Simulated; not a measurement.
Input (SVWN5/def2-TZVP):

Input:
```yaml
crystal:
  periodic: [false, false, false]
  atoms:
    - {symbol: Be, position_ang: [-0.00000000, -0.00000000, -0.26948411]}
    - {symbol: H, position_ang: [0.00000000, 0.00000000, 1.07793645]}
basis:
  gaussian:
    orbitals: def2-TZVP
hamiltonian:
  xc: {name: SVWN5}
magnetization: {spin_polarized: true, initial_magnetization: 1}
relax: {f_tol: 0.003, max_steps: 100}
```

Output:

```
Functional definition: SVWN5
integrals: 0.00 GiB planned
185 factors; their error is unknown
mean field: 0.05 GiB planned
mean field evaluation 1: about -408.0861 eV, gradient 8.2e0 eV
mean field evaluation 2: about -408.3383 eV, gradient 5.5e0 eV
mean field evaluation 4: about -408.6712 eV, gradient 8.2e-2 eV
mean field evaluation 8: about -408.6667 eV, gradient 1.6e-3 eV
mean field -408.66674425 eV, -15.0182258468 hartree, gradient 3.0e-5 eV, S^2 0.750272; 0 other end points of the search recorded, 0 dependent functions left out
the calculation of the forces begins
reference -408.66677863 eV, -15.0182271102 hartree; 3, 2 occupied and 22, 23 virtual orbitals, 185 factors
relax step   1: F+E_penalty+E_count = -408.66674425 eV  Δ(F+E_penalty+E_count) = +0.000e0 eV  max|allowed force component| = 2.848e-1 eV/Å  Δτ_max = 0.0000 Å  (20 SCF iters, accepted)
these checks for a lower state are left out or cut short: starts, cluster_reference, orbital_swaps, neighbouring_geometries, increment
integrals: 0.00 GiB planned
185 factors; their error is unknown
mean field: 0.05 GiB planned
mean field evaluation 16: about -408.6695 eV, gradient 2.2e-5 eV
mean field -408.66945997 eV, -15.0183256479 hartree, gradient 1.2e-5 eV, S^2 0.750286; 0 other end points of the search recorded, 0 dependent functions left out
the calculation of the forces begins
reference -408.66949429 eV, -15.0183269089 hartree; 3, 2 occupied and 22, 23 virtual orbitals, 185 factors
relax step   2: F+E_penalty+E_count = -408.66945997 eV  Δ(F+E_penalty+E_count) = -2.716e-3 eV  max|allowed force component| = 8.576e-2 eV/Å  Δτ_max = 0.0074 Å  (26 SCF iters, accepted)
these checks for a lower state are left out or cut short: starts, cluster_reference, orbital_swaps, neighbouring_geometries, increment
integrals: 0.00 GiB planned
185 factors; their error is unknown
mean field: 0.05 GiB planned
mean field -408.66974355 eV, -15.0183360693 hartree, gradient 6.6e-5 eV, S^2 0.750293; 0 other end points of the search recorded, 0 dependent functions left out
the calculation of the forces begins
reference -408.66977784 eV, -15.0183373293 hartree; 3, 2 occupied and 22, 23 virtual orbitals, 185 factors
relax step   3: F+E_penalty+E_count = -408.66974355 eV  Δ(F+E_penalty+E_count) = -2.836e-4 eV  max|allowed force component| = 1.384e-3 eV/Å  Δτ_max = 0.0033 Å  (17 SCF iters, accepted)
integrals: 0.00 GiB planned
185 factors; their error is unknown
mean field: 0.05 GiB planned
mean field evaluation 32: about -408.6697 eV, gradient 9.4e-2 eV
mean field -408.66974355 eV, -15.0183360693 hartree, gradient 6.6e-5 eV, S^2 0.750293; 1 other end points of the search recorded, 0 dependent functions left out
the calculation of the forces begins
reference -408.66977784 eV, -15.0183373293 hartree; 3, 2 occupied and 22, 23 virtual orbitals, 185 factors
Total energy: -408.66977784 eV, -15.0183373293 hartree
Atom 0 at     0.000000    -0.000000    -0.280122 Å, force    -0.000000    -0.000000    -0.001384 eV/Å
Atom 1 at    -0.000000     0.000000     1.088574 Å, force     0.000000     0.000000     0.001384 eV/Å
Dipole moment:    -0.000000     0.000000    -0.037724 e Å
```
